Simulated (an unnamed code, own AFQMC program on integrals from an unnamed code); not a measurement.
Atomization energy of C$_{2}$H$_{8}$AlCl$_{2}$N, singlet

```json
{"atom": "C", "x (Å)": "-1.3384", "y (Å)": "0.0664", "z (Å)": "-1.2544"}
{"atom": "N", "x (Å)": "-0.1232", "y (Å)": "0.8129", "z (Å)": "-0.8990"}
{"atom": "Al", "x (Å)": "0.5992", "y (Å)": "0.5247", "z (Å)": "0.9811"}
{"atom": "C", "x (Å)": "1.0013", "y (Å)": "-1.3743", "z (Å)": "1.1636"}
{"atom": "Cl", "x (Å)": "2.2501", "y (Å)": "1.8877", "z (Å)": "0.8254"}
{"atom": "Cl", "x (Å)": "-1.0825", "y (Å)": "1.3082", "z (Å)": "2.0652"}
{"atom": "H", "x (Å)": "-2.1168", "y (Å)": "0.3003", "z (Å)": "-0.5161"}
{"atom": "H", "x (Å)": "-1.6997", "y (Å)": "0.3162", "z (Å)": "-2.2628"}
{"atom": "H", "x (Å)": "-1.1278", "y (Å)": "-1.0101", "z (Å)": "-1.2036"}
{"atom": "H", "x (Å)": "-0.2911", "y (Å)": "1.8205", "z (Å)": "-0.9623"}
{"atom": "H", "x (Å)": "0.6328", "y (Å)": "0.6241", "z (Å)": "-1.5617"}
{"atom": "H", "x (Å)": "0.0995", "y (Å)": "-2.0076", "z (Å)": "1.1225"}
{"atom": "H", "x (Å)": "1.4790", "y (Å)": "-1.5672", "z (Å)": "2.1388"}
{"atom": "H", "x (Å)": "1.7048", "y (Å)": "-1.7312", "z (Å)": "0.3922"}
```

Atoms in their ground-state spins without spin–orbit coupling (mostly on UHF) minus the molecule (RHF), without zero-point energy. The geometry is a stationary point, not shown to be a minimum.

Basis def2-SVP. Only valence electrons are correlated. The unnamed code and our own AFQMC program on the same integrals; the CISD trial comes from CCSD amplitudes, and released means the phaseless constraint is let go. Uncertainties: one standard error, sampling alone. The errors of all members are added in quadrature.

No full CI on the walks' own integrals is used here. The released AFQMC energy serves as the reference, which it does only where one determinant dominates, the energy is flat over the last release times and near the phaseless one (40 meV or 2 meV an electron, half that with transition metals). On small molecules, where full CI could be run and the noise was under 10 meV, such values lay within 10 meV of it in 19 cases of 20, a flattering rate, since the rule was set on those same cases; what remains of the bias isn't in the error bar. Each member takes its own surest rung, up to full CI.

The best estimate is CCSD(T) at the basis-set limit (CBS: def2-TZVPP and def2-QZVPP, with their diffuse functions for anions and beside diffuse sets, MP2 extrapolated, CCSD(T) minus MP2 from TZVPP) plus the step from CCSD(T) to AFQMC with the constraint released in def2-SVP. Rows without CBS are in def2-SVP, the functionals in def2-TZVP; B2PLYP and the wave-function rows carry a basis error of their own. Core correlation and relativity beyond core potentials are missing, and ± holds the sampling alone.

Cautions: C₂H₈AlCl₂N (singlet): the released value is read at 0.63 1/Eh with a noise of 18 meV, more than in the cases checked, later times being too noisy (meV from the phaseless value at times in 1/Eh: 2 ± 18 at 0.21, -12 ± 23 at 0.42, 5 ± 18 at 0.63, -11 ± 23 at 0.90); other spins of the molecule weren't checked.

Best estimate: 52.428 ± 0.018 eV.

```tsv
level	atomization energy (eV)	error against the best estimate (eV)
HF	39.642	-12.786 ± 0.018
MP2	50.022	-2.405 ± 0.018
CCSD	49.231	-3.196 ± 0.018
CCSD(T)	49.646	-2.782 ± 0.018
ph-AFQMC/CISD	49.680 ± 0.011	-2.748 ± 0.021
released AFQMC	49.660 ± 0.018	-2.768
HF/CBS	39.244	-13.184 ± 0.018
MP2/CBS	53.052	0.625 ± 0.018
CCSD(T)/CBS	52.411	-0.016 ± 0.018
PBE	52.387	-0.040 ± 0.018
r2SCAN	52.214	-0.214 ± 0.018
PBE0	51.899	-0.528 ± 0.018
B3LYP	51.485	-0.943 ± 0.018
wB97M-V	52.408	-0.020 ± 0.018
B2PLYP	51.334	-1.093 ± 0.018
```

Correlation beyond CCSD(T) changes it by less than twice the noise. Going to the basis-set limit adds 2.765 eV at CCSD(T). The perturbative (T) step is worth +0.414 eV. The functionals spread over 1.073 eV; wB97M-V and PBE come nearest and B2PLYP is 1.093 eV too low.

Best estimates are given only where the step beyond CCSD(T) is under 0.3 eV and no member's determinant is very poor (T1 over 0.05, or 0.07 for open shells, ⟨S²⟩ too high by 0.3, two states mixed), so the hardest cases are missing from such tables.

The functionals ran in a triple-zeta set and keep a basis error of their own, a few kJ/mol for each bond in atomization energies and more for double hybrids, so close places among them and the extrapolated levels can swap.

Each member of a difference takes its own highest rung, so a best estimate needn't equal the limit plus the step of one row. Released energies are given only where the last usable release times agree within the noise; a slower fall can still hide under it.

Time and hardware: timed runs behind this (inputs of 14 atoms) on AMD EPYC 7R13 (Zen 3). For example: CCSD(T)/def2-SVP in the unnamed code, 6.5 s on one NVIDIA H100 GPU, with one thread; PBE/def2-SVP in the unnamed code, 8 s on one thread; B3LYP/def2-SVP in the unnamed code, 12 s on one thread; B2PLYP/def2-SVP in the unnamed code, 12 s on one thread; wB97M-V/def2-SVP in the unnamed code, 38 s on one thread. The times give a sense of scale, and aren't a controlled comparison. The hosts and some GPUs were shared with other jobs. The unnamed code was a development build.
